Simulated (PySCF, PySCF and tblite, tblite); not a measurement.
# C3H5NS: a path driven as rotation about a bond, and NMR exchange, part 2 of 2

PySCF and tblite. Atoms count from 0.

## Step 12: Shieldings, end: PBE0/pcSseg-1

The job: settings as JSON, then the geometry in Å.

```
{"job": {"kind": "nmr", "xc": "PBE0", "basis": "pcSseg-1", "pop": false}, "charge": 0, "multiplicity": 1}
N      1.609520    -0.182650    -0.964238
C      0.654238    -0.173651    -0.024283
C     -0.643689     0.228645    -0.178088
C     -1.578668     0.193056     0.902727
S     -1.332234    -0.298593     2.453060
H      1.421858     0.128484    -1.907831
H      2.544053    -0.497599    -0.752458
H      0.949116    -0.527521     0.971837
H     -0.993123     0.591066    -1.150504
H     -2.585587     0.547452     0.628142
```

The log of the run:

```text
coarse grid: 9048 points
cycle   1  E = -569.7771009134  dE =  6.535e-01  |g| = 3.568e-01  |ddm| = 3.007e+00
cycle   2  E = -569.6997662424  dE =  7.733e-02  |g| = 6.139e-01  |ddm| = 1.668e+00
cycle   3  E = -569.8286374802  dE = -1.289e-01  |g| = 1.247e-01  |ddm| = 1.086e+00
cycle   4  E = -569.8321944965  dE = -3.557e-03  |g| = 3.725e-02  |ddm| = 1.447e-01
cycle   5  E = -569.8325029720  dE = -3.085e-04  |g| = 1.986e-02  |ddm| = 7.620e-02
cycle   6  E = -569.8326064527  dE = -1.035e-04  |g| = 5.180e-03  |ddm| = 2.639e-02
cycle   7  E = -569.8326132925  dE = -6.840e-06  |g| = 1.782e-03  |ddm| = 6.078e-03
final grid: 83224 points
cycle   8  E = -569.8610246584  dE = -4.261e-06  |g| = 1.057e-02  |ddm| = 2.341e-02
cycle   9  E = -569.8609499689  dE =  7.469e-05  |g| = 1.894e-02  |ddm| = 3.347e-02
cycle  10  E = -569.8610539171  dE = -1.039e-04  |g| = 1.494e-03  |ddm| = 2.583e-02
cycle  11  E = -569.8610545613  dE = -6.442e-07  |g| = 3.201e-04  |ddm| = 2.162e-03
cycle  12  E = -569.8610545827  dE = -2.141e-08  |g| = 1.600e-04  |ddm| = 4.356e-04
cycle  13  E = -569.8610545888  dE = -6.086e-09  |g| = 5.042e-05  |ddm| = 1.722e-04
cycle  14  E = -569.8610545895  dE = -7.160e-10  |g| = 1.391e-05  |ddm| = 8.713e-05
converged SCF energy = -569.8610545895

GIAO shielding tensors (ppm)
atom      isotropic    diamagn.    paramagn.     s11        s22        s33       span
  0 N      164.224     319.423    -155.199     91.862    190.027    210.783    118.921
  1 C       37.862     253.548    -215.686    -53.842     15.044    152.384    206.227
  2 C       67.708     255.518    -187.810    -19.984     77.986    145.122    165.106
  3 C      -43.094     252.241    -295.334   -198.578    -77.189    146.485    345.063
  4 S     -144.085    1056.098   -1200.182  -1075.401   -167.379    810.527   1885.928
  5 H       27.016      31.351      -4.335     21.491     26.166     33.389     11.898
  6 H       27.060      29.417      -2.357     21.490     25.343     34.346     12.856
  7 H       23.256      29.706      -6.450     19.276     23.960     26.532      7.256
  8 H       25.011      32.257      -7.246     22.380     24.412     28.242      5.862
  9 H       21.268      27.838      -6.570     17.679     19.724     26.401      8.721
```

Run time: 6.2 s. Hardware: 1 thread of Arm Neoverse V2, shared host; peak memory 0.55 GiB.

Key values: HOMO -5.74 eV, LUMO -1.82 eV; dipole 6.32 D.

## Step 13: Single-point energy, minimum 1: PBE0/pcSseg-1

The job: settings as JSON, then the geometry in Å.

```
{"job": {"kind": "sp", "xc": "PBE0", "basis": "pcSseg-1", "pop": false}, "charge": 0, "multiplicity": 1}
N      1.392780    -0.434753    -0.806569
C      0.587544     0.144403     0.172528
C     -0.735991     0.707519    -0.251079
C     -1.553948     0.069384     0.599831
S     -0.413702    -0.964601     1.458219
H      0.901133    -1.120037    -1.373232
H      2.261454    -0.825602    -0.455192
H      1.167546     0.822696     0.818466
H     -0.924414     1.462105    -1.017826
H     -2.626294     0.149703     0.791403
```

The log of the run:

```text
coarse grid: 9048 points
cycle   1  E = -569.7789282518  dE =  6.890e-01  |g| = 3.335e-01  |ddm| = 2.991e+00
cycle   2  E = -569.7818049840  dE = -2.877e-03  |g| = 3.458e-01  |ddm| = 6.478e-01
cycle   3  E = -569.8077095066  dE = -2.590e-02  |g| = 4.613e-02  |ddm| = 2.803e-01
cycle   4  E = -569.8080917301  dE = -3.822e-04  |g| = 2.402e-02  |ddm| = 7.052e-02
cycle   5  E = -569.8082239351  dE = -1.322e-04  |g| = 7.989e-03  |ddm| = 3.151e-02
cycle   6  E = -569.8082370848  dE = -1.315e-05  |g| = 3.662e-03  |ddm| = 1.027e-02
cycle   7  E = -569.8082405804  dE = -3.496e-06  |g| = 4.050e-04  |ddm| = 4.123e-03
final grid: 83224 points
cycle   8  E = -569.8379169072  dE = -1.012e-05  |g| = 9.162e-03  |ddm| = 2.381e-02
cycle   9  E = -569.8378779697  dE =  3.894e-05  |g| = 1.500e-02  |ddm| = 2.546e-02
cycle  10  E = -569.8379376748  dE = -5.971e-05  |g| = 1.515e-03  |ddm| = 1.829e-02
cycle  11  E = -569.8379383008  dE = -6.260e-07  |g| = 3.232e-04  |ddm| = 1.699e-03
cycle  12  E = -569.8379383274  dE = -2.656e-08  |g| = 7.250e-05  |ddm| = 4.146e-04
cycle  13  E = -569.8379383286  dE = -1.270e-09  |g| = 2.366e-05  |ddm| = 1.050e-04
cycle  14  E = -569.8379383287  dE = -1.073e-10  |g| = 5.994e-06  |ddm| = 2.455e-05
converged SCF energy = -569.8379383287
```

It took 3.4 s on 1 thread of Arm Neoverse V2, shared host; peak memory 0.55 GiB.

This run: HOMO -5.99 eV, LUMO -0.08 eV; dipole 1.40 D.

**Single-point energy, saddle of leg 2: PBE0/pcSseg-1**

The job: settings as JSON, then the geometry in Å.

```
{"job": {"kind": "sp", "xc": "PBE0", "basis": "pcSseg-1", "pop": false}, "charge": 0, "multiplicity": 1}
N      1.441015    -0.425603    -0.812414
C      0.615229     0.125605     0.074241
C     -0.730180     0.552680    -0.262191
C     -1.556915     0.121853     0.729513
S     -0.769241    -0.977620     1.781373
H      1.061307    -0.901831    -1.621022
H      2.406900    -0.614461    -0.578152
H      1.096355     0.535711     0.970668
H     -0.969459     1.138744    -1.154696
H     -2.595012     0.444922     0.872680
```

The log of the run:

```text
coarse grid: 9048 points
cycle   1  E = -569.7401124092  dE =  6.878e-01  |g| = 3.808e-01  |ddm| = 2.966e+00
cycle   2  E = -569.5661164800  dE =  1.740e-01  |g| = 8.134e-01  |ddm| = 1.797e+00
cycle   3  E = -569.7921205159  dE = -2.260e-01  |g| = 1.745e-01  |ddm| = 1.265e+00
cycle   4  E = -569.7992419478  dE = -7.121e-03  |g| = 5.296e-02  |ddm| = 2.152e-01
cycle   5  E = -569.7999912304  dE = -7.493e-04  |g| = 1.792e-02  |ddm| = 7.866e-02
cycle   6  E = -569.8000700676  dE = -7.884e-05  |g| = 3.835e-03  |ddm| = 2.015e-02
cycle   7  E = -569.8000736991  dE = -3.632e-06  |g| = 1.166e-03  |ddm| = 4.939e-03
final grid: 83224 points
cycle   8  E = -569.8289630134  dE = -2.508e-06  |g| = 1.078e-02  |ddm| = 2.230e-02
cycle   9  E = -569.8288599960  dE =  1.030e-04  |g| = 2.124e-02  |ddm| = 3.493e-02
cycle  10  E = -569.8289920902  dE = -1.321e-04  |g| = 2.349e-03  |ddm| = 2.804e-02
cycle  11  E = -569.8289938499  dE = -1.760e-06  |g| = 3.752e-04  |ddm| = 2.937e-03
cycle  12  E = -569.8289938881  dE = -3.829e-08  |g| = 1.171e-04  |ddm| = 5.741e-04
cycle  13  E = -569.8289938917  dE = -3.523e-09  |g| = 4.118e-05  |ddm| = 1.590e-04
cycle  14  E = -569.8289938921  dE = -4.532e-10  |g| = 1.669e-05  |ddm| = 6.539e-05
converged SCF energy = -569.8289938921
```

Run time: 3.4 s. Hardware: 1 thread of Arm Neoverse V2, shared host; peak memory 0.55 GiB.

In short: HOMO -5.38 eV, LUMO -1.39 eV; dipole 5.13 D.

## Step 14: The path in numbers

The job: settings as JSON, then the geometry in Å.

```
{"job": {"smiles": "NC=CC=S", "charge": 0, "mult": 1, "motion": "rotation", "what": "push-pull alkene", "atoms": [1, 2], "drives": [{"terms": [["t", [0, 1, 2, 3], 0.25], ["t", [0, 1, 2, 8], 0.25], ["t", [7, 1, 2, 3], 0.25], ["t", [7, 1, 2, 8], 0.25]], "by": 180, "n": 12}], "study": "path", "level": {"kind": "nmr", "xc": "PBE0", "basis": "pcSseg-1"}, "fields": [250, 400, 700], "first": 3, "seed": 963, "refine": {"xc": "PBE0", "basis": "def2-SVP"}, "kind": "path"}, "charge": 0, "multiplicity": 1}
N      1.353364    -0.632319    -0.256372
C      0.777465     0.563852    -0.297604
C     -0.540391     0.800445     0.010852
C     -1.471478    -0.164674     0.411762
S     -1.222106    -1.789603     0.607861
H      0.755762    -1.416308     0.027780
H      2.321270    -0.762976    -0.488915
H      1.402906     1.397364    -0.596276
H     -0.891250     1.819222    -0.060999
H     -2.476658     0.189652     0.619382
```

The log of the run:

```text
stationary points (kcal/mol above the start)
  n  kind          group   xTB      DFT    lowest mode
  0  minimum      Cs       0.00     0.00     197.8
  1  saddle       C1      31.29    38.00    -600.1
  2  intermediate C1      10.48    20.95     215.9
  3  saddle       C1      22.51    26.58    -365.4
  4  minimum      Cs       3.44     6.68     153.9

GFN2-xTB energies: T/K, barrier G, reaction G (kcal/mol), k forward, k back (1/s)
 150.00    30.82     3.20   7.79e-33   3.55e-28
 200.00    30.88     3.08   1.51e-21   3.47e-18
 250.00    30.95     2.94   9.07e-15   3.36e-12
 298.15    31.04     2.80   2.19e-10   2.45e-08
 350.00    31.15     2.64   5.19e-07   2.29e-05
 400.00    31.26     2.48   0.000139    0.00314
 500.00    31.51     2.16      0.353       3.09

PBE0-D3(BJ)/def2-SVP energies: T/K, barrier G, reaction G (kcal/mol), k forward, k back (1/s)
 150.00    38.99     6.86   9.64e-45   9.66e-35
 200.00    39.05     6.74   1.77e-30   4.13e-23
 250.00    39.13     6.60    6.5e-22   3.86e-16
 298.15    39.21     6.46   2.24e-16   1.22e-11
 350.00    39.32     6.30   4.09e-12   3.52e-08
 400.00    39.43     6.14   4.76e-09   1.08e-05
 500.00    39.68     5.82   9.45e-05     0.0331

PBE0/pcSseg-1 + D3(BJ) energies: T/K, barrier G, reaction G (kcal/mol), k forward, k back (1/s)
 150.00    37.53     6.44   1.32e-42   3.16e-33
 200.00    37.59     6.32   7.07e-29   5.65e-22
 250.00    37.66     6.18   1.24e-20   3.13e-15
 298.15    37.75     6.04   2.65e-15   7.06e-11
 350.00    37.85     5.88   3.36e-11   1.57e-07
 400.00    37.97     5.72   3.01e-08   4.01e-05
 500.00    38.21     5.40   0.000413     0.0943
```

Barriers by level (kcal/mol; entropies in cal/(mol K)). Zero-point and thermal terms come from xTB in every row. ΔG‡ leaves symmetry out; the rate counts equivalent paths (a factor of 2) and all 2 saddles; effective ΔG‡, where given, is the barrier that would give that rate by Eyring's equation alone:

| level | ΔE‡ | with zero-point | ΔH‡ | ΔS‡ | ΔG‡ (298 K) | ΔE of reaction | k at 298 K (1/s) | effective ΔG‡ |
| --- | --- | --- | --- | --- | --- | --- | --- | --- |
| GFN2-xTB | 31.29 | 30.76 | 30.46 | -2.0 | 31.04 | 3.44 | 2.2e-10 | 30.63 |
| PBE0-D3(BJ)/def2-SVP | 39.47 | 38.93 | 38.63 | -2.0 | 39.21 | 7.11 | 2.2e-16 | 38.80 |
| PBE0/pcSseg-1 + D3(BJ) | 38.00 | 37.47 | 37.16 | -2.0 | 37.75 | 6.68 | 2.7e-15 | 37.34 |

Sites that the driver pairs across this motion, and where their lines would merge (no couplings; faster rotations or exchange between molecules can average them sooner):

| nucleus | sites: shielding (ppm) | proton frequency (MHz) | spread (Hz) | coalescence (K) | lines at 298 K |
| --- | --- | --- | --- | --- | --- |
| ¹H | H5: 18.12; H5 (end): 27.02 | 700 | 6227 | not given | – |
| ¹⁵N | N0: 144.7; N0 (end): 164.2 | 700 | 1383 | not given | – |
| ¹³C | C1: 30.7; C1 (end): 37.9 | 700 | 1263 | not given | – |
| ¹³C | C3: -36.3; C3 (end): -43.1 | 700 | 1190 | not given | – |
| ¹H | H7: 24.43; H7 (end): 23.26 | 700 | 818 | not given | – |
| ¹³C | C2: 70.6; C2 (end): 67.7 | 700 | 502 | not given | – |
| ¹H | H6: 26.57; H6 (end): 27.06 | 700 | 342 | not given | – |
| ¹H | H9: 21.10; H9 (end): 21.27 | 700 | 116 | not given | – |

A dash: the driver gave no coalescence for this row (it judged the minor form too scarce).

Rows that set an atom against itself at the end compare its shielding in the two forms.

## Step 15: Outcome

This closing draws on all 2 parts.

| quantity | value |
| --- | --- |
| barrier (PBE0/pcSseg-1 + D3(BJ)) | ΔE‡ 38.0, ΔG‡(298 K) 37.8 kcal/mol |
| barrier (GFN2-xTB) | ΔE‡ 31.3 kcal/mol |
| rate at 298 K | 2.7e-15 s⁻¹ |
| end of the path | 6.7 kcal/mol from the start |

In words: DFT puts the top 38.0 kcal/mol above the start (xTB: 31.3); the rate from the DFT barrier is 2.7e-15 s⁻¹ at 298 K. An error of 1.4 kcal/mol changes that rate tenfold. Bonds changed along the way.
